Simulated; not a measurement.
# The cluster Sb3 (doublet): trial inputs and their diagnosis

Aim: try 2 inputs for the cluster Sb3 (doublet) as typed, read how each ends, and find what has to change.

Program: an electronic-structure code, Gaussian basis. Level of theory: the settings change from run to run. These are calculated values, not measurements.

2 further runs of the same task are left out: 2 set aside as unsound or not needed. Runs told in other sessions of the task aren't counted.

## 1. The geometry

The geometry comes from an earlier relaxation with r2SCAN-D4/def2-SVP; it is a stationary point. Sb takes a core potential in def2 sets; no spin-orbit term is included.

3 atoms, charge 0, spin multiplicity 2.

Atoms are counted from 1 here; the program's logs count them from 0.

Bond lengths: Sb1–Sb2 2.718 Å, Sb1–Sb3 2.887 Å, Sb2–Sb3 2.718 Å. Angles: Sb2–Sb1–Sb3 57.9°, Sb1–Sb2–Sb3 64.2°, Sb1–Sb3–Sb2 57.9°.

## 2. Attempt 1

File in.yaml:

```yaml
crystal:
  periodic: [true, true, true]
  atoms:
    - {symbol: Sb, position_ang: [-0.533410, -0.460831, -1.475469]}
    - {symbol: Sb, position_ang: [0.950289, 1.203478, 0.079609]}
    - {symbol: Sb, position_ang: [-0.416879, -0.742657, 1.395861]}
basis:
  gaussian: {orbitals: def2-TZVPD}
magnetization: {spin_polarized: true, initial_magnetization: 1}
hamiltonian: {xc: {name: r2SCANh}, dispersion: d3bj}
scf: {omitted_lower_state_checks: [starts]}
```

Run with:

```sh
$ dft run in.yaml --threads 4 --pin off --events-out ev --progress --plain --max-ram 3916MiB
```

Log:

```text
Error: YAML parse error: error: line 2 column 3: crystal: missing field `lattice` (a structure is typed as `lattice` and `atoms`, a molecule's as `atoms` in Å alone, or read from a run's directory, `checkpoint`)
 --> <input>:2:3
  |
1 | crystal:
2 |   periodic: [true, true, true]
  |   ^ crystal: missing field `lattice` (a structure is typed as `lattice` and `atoms`, a molecule's as `atoms` in Å alone, or read from a run's directory, `checkpoint`)
3 |   atoms:
4 |     - {symbol: Sb, position_ang: [-0.533410, -0.460831, -1.475469]}
  |
```

It took 0.05 s on 4 threads of Arm Neoverse V1, shared host.

What is wrong: The program refused the input. The molecule is marked periodic without a cell. Fix: set periodic to false, or give a lattice.

## 3. Attempt 2

File in.yaml:

```yaml
crystal:
  periodic: [false, false, false]
  atoms:
    - {symbol: Sb, position_ang: [-0.533410, -0.460831, -1.475469]}
    - {symbol: Sb, position_ang: [0.950289, 1.203478, 0.079609]}
    - {symbol: Sb, position_ang: [-0.416879, -0.742657, 1.395861]}
basis:
  gaussian: {orbitals: def2-mTZVP}
total_charge: -1
hamiltonian: {xc: {name: CCSD(T)}}
scf: {omitted_lower_state_checks: [starts]}
```

The command is unchanged.

Log:

```text
Error: YAML parse error: error: line 10 column 19: hamiltonian.xc: no functional is named "CCSD(T)"; the names, which are not case-sensitive, are SVWN5, SPW92, PBE, PBE0, PBEsol, revPBE, revPBE0, RPBE, rPW86-PBE, HSE06, wPBEh, LC-wPBE, HISS, HF, BLYP, B3LYP, B3LYP5, BHLYP, CAM-B3LYP, r2SCAN, r2SCANh, r2SCAN0, r2SCAN50, B97, wB97, wB97X, wB97X-V, B97M-V, wB97M-V, B2PLYP, B2GP-PLYP, PBE0-DH, PBE-QIDH
  --> <input>:10:19
   |
 8 |   gaussian: {orbitals: def2-mTZVP}
 9 | total_charge: -1
10 | hamiltonian: {xc: {name: CCSD(T)}}
   |                   ^ hamiltonian.xc: no functional is named "CCSD(T)"; the names, which are not case-sensitive, are SVWN5, SPW92, PBE, PBE0, PBEsol, revPBE, revPBE0, RPBE, rPW86-PBE, HSE06, wPBEh, LC-wPBE, HISS, HF, BLYP, B3LYP, B3LYP5, BHLYP, CAM-B3LYP, r2SCAN, r2SCANh, r2SCAN0, r2SCAN50, B97, wB97, wB97X, wB97X-V, B97M-V, wB97M-V, B2PLYP, B2GP-PLYP, PBE0-DH, PBE-QIDH
11 | scf: {omitted_lower_state_checks: [starts]}
   |
```

It took 0.05 s on 4 threads of Arm Neoverse V1, shared host.

**Diagnosis.** The program refused the input. The method's name isn't one that the program takes here. It also asks for charge -1 and multiplicity 1, another species or state than the molecule above. Cure: set xc to hf, put the coupled-cluster method under correlation, and drop any dispersion key, and set charge and spin to those of the species named.

## 4. Summary

```csv
attempt,level,ended,cause,time
1,r2SCANh/def2-TZVPD,refused,the molecule is marked periodic without a cell,0.05 s
2,CCSD(T)/def2-mTZVP,refused,the method's name isn't one that the program takes here,0.05 s
```

2 refused. A refusal costs next to no computing time.
